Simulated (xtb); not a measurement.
HBe, charge +1, singlet, at a GFN2-xTB geometry (such geometries of metal compounds can be far from the true shape) (a state made from the parent by changing its charge).

xtb was given this input:
```
$ xtb mol.xyz --gfn 1 --chrg 1 --uhf 0 --json

# file mol.xyz
2

Be    -0.00000000    -0.00000000    -0.27954677
H      0.00000000     0.00000000     1.11818707
```

Task: What does this run give for the partial charges in atom order, HOMO-LUMO gap, total energy?

Result: 
The partial charges in atom order is Be1 0.96, H2 0.04 and the HOMO-LUMO gap is 3.07 eV. The total energy comes out as -0.756369 Ha.
